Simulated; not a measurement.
Worked calculation: Hueckel theory of the pi electrons with the omega technique, for the molecule FC=C1C=C1 (SMILES; centres numbered as the heavy atoms are written). Computed by a small Python program that keeps every step. Settings: charge = 0, omega = 1.0, damping = 0.5. Command: `OMP_NUM_THREADS=1 python calculate.py 26564 26565 out.jsonl` (the two numbers bound the seeds that draw the settings). One thread of a shared host (Intel(R) Xeon(R) Processor @ 2.60GHz), about 0.01 s of CPU time with the checks.

## The Hueckel matrix

Centres:
```
centre  z_r, pi electrons of the neutral centre         h
1F                                            2  3.000000
2C                                            1  0.000000
3C                                            1  0.000000
4C                                            1  0.000000
5C                                            1  0.000000
```

Bonds:
```
i  j         k
1  2  0.700000
2  3         1
3  4         1
4  5         1
5  3         1
```

H_rr = alpha + h_r beta, H_rs = k_rs beta for bonded centres.

Hueckel matrix in units of beta (H = alpha + beta A):
```
          1F        2C        3C        4C        5C
1F  3.000000  0.700000  0.000000  0.000000  0.000000
2C  0.700000  0.000000  1.000000  0.000000  0.000000
3C  0.000000  1.000000  0.000000  1.000000  1.000000
4C  0.000000  0.000000  1.000000  0.000000  1.000000
5C  0.000000  0.000000  1.000000  1.000000  0.000000
```

## Orbitals, round 1

pi electrons, sum of z_r less the charge = 6

Diagonalise; E = alpha + x beta with beta < 0, so the largest x are filled first; degenerate levels share their electrons. P = sum n_i c_ri c_si; each orbital has its largest coefficient positive (the first on a tie).

x values: 3.179041  2.134023  0.197158  -1.000000  -1.510222

occupations: 2.000000  2.000000  2.000000  0.000000  0.000000

coefficients:
```
         MO1        MO2        MO3        MO4        MO5
1F  0.960649  -0.179502  -0.195611   0.000000   0.081663
2C  0.245708   0.222064   0.783238   0.000000  -0.526168
3C  0.108662   0.599541   0.291350   0.000000   0.737467
4C  0.049867   0.528685  -0.362898   0.707107  -0.293786
5C  0.049867   0.528685  -0.362898  -0.707107  -0.293786
```

charge and bond-order matrix P:
```
           1F         2C         3C         4C         5C
1F   1.986662   0.085937  -0.120447   0.047983   0.047983
2C   0.085937   1.446294   0.776064  -0.309161  -0.309161
3C  -0.120447   0.776064   0.912284   0.433315   0.433315
4C   0.047983  -0.309161   0.433315   0.827380   0.827380
5C   0.047983  -0.309161   0.433315   0.827380   0.827380
```

## Omega technique, round 1

h_r = h_r(0) + omega q_r, omega = 1, with q_r = z_r - P_rr; 0.5 of the old diagonal is kept.

matrix after round 1:
```
          1F         2C        3C        4C        5C
1F  3.006669   0.700000  0.000000  0.000000  0.000000
2C  0.700000  -0.223147  1.000000  0.000000  0.000000
3C  0.000000   1.000000  0.043858  1.000000  1.000000
4C  0.000000   0.000000  1.000000  0.086310  1.000000
5C  0.000000   0.000000  1.000000  1.000000  0.086310
```

## Orbitals, round 2

As before.

x values: 3.173552  2.189238  0.093284  -0.913690  -1.542384

occupations: 2.000000  2.000000  2.000000  0.000000  0.000000

coefficients:
```
         MO1        MO2        MO3        MO4        MO5
1F  0.964744  -0.168859  -0.180653   0.000000   0.090108
2C  0.229999   0.197187   0.751875   0.000000  -0.585578
3C  0.105918   0.593892   0.364374   0.000000   0.709440
4C  0.050745   0.538468  -0.366933   0.707107  -0.269883
5C  0.050745   0.538468  -0.366933  -0.707107  -0.269883
```

charge and bond-order matrix P:
```
           1F         2C         3C         4C         5C
1F   1.983761   0.105530  -0.127852   0.048637   0.048637
2C   0.105530   1.314198   0.830865  -0.316075  -0.316075
3C  -0.127852   0.830865   0.993389   0.382932   0.382932
4C   0.048637  -0.316075   0.382932   0.854326   0.854326
5C   0.048637  -0.316075   0.382932   0.854326   0.854326
```

## Omega technique, round 2

As before.

matrix after round 2:
```
          1F         2C        3C        4C        5C
1F  3.011454   0.700000  0.000000  0.000000  0.000000
2C  0.700000  -0.268672  1.000000  0.000000  0.000000
3C  0.000000   1.000000  0.025235  1.000000  1.000000
4C  0.000000   0.000000  1.000000  0.115992  1.000000
5C  0.000000   0.000000  1.000000  1.000000  0.115992
```

## Convergence

Each round sets h_r = h_r(0) + omega (z_r - P_rr), keeping the share named as damping of the old diagonal; repeat until output and input diagonals agree to 1e-6.

Rounds:
```
round    sum n x  largest |h(out) - h(in)|
1      11.020445                  4.46e-01
2      10.912148                  9.11e-02
3      10.894640                  2.74e-02
4      10.890502                  1.28e-02
5      10.889200                  5.58e-03
6      10.888758                  2.39e-03
7      10.888613                  1.03e-03
8      10.888572                  4.41e-04
9      10.888565                  1.89e-04
10     10.888566                  8.16e-05
11     10.888570                  3.52e-05
12     10.888572                  1.52e-05
13     10.888574                  6.61e-06
14     10.888575                  2.88e-06
15     10.888575                  1.26e-06
16     10.888576                  5.50e-07
```

Converged in 16 rounds.

## Energy, charges, bond orders

final x values: 3.179157  2.201061  0.064070  -0.864361  -1.579927

occupations: 2.000000  2.000000  2.000000  0.000000  0.000000

final P:
```
           1F         2C         3C         4C         5C
1F   1.983488   0.108426  -0.128516   0.047326   0.047326
2C   0.108426   1.288035   0.843883  -0.310758  -0.310758
3C  -0.128516   0.843883   0.999756   0.368337   0.368337
4C   0.047326  -0.310758   0.368337   0.864361   0.864361
5C   0.047326  -0.310758   0.368337   0.864361   0.864361
```

E = sum n x; q_r = z_r - P_rr; bond order p = P_rs; free valence = sqrt(3) - sum of p over the bonds of the atom.

pi energy = 6 alpha + this times beta = 10.888576

pi charges: 1F 0.016512, 2C -0.288035, 3C 0.000244, 4C 0.135639, 5C 0.135639

Bond orders and lengths from R = 1.517 - 0.180 p (angstrom, C-C alone):
```
bond         p         R
1-2   0.108426         -
2-3   0.843883  1.365101
3-4   0.368337  1.450699
4-5   0.864361  1.361415
5-3   0.368337  1.450699
```

free valence of the carbons: 2C 0.779741, 3C 0.151493, 4C 0.499353, 5C 0.499353

gap between the highest filled and the next level = 0.928431 |beta|
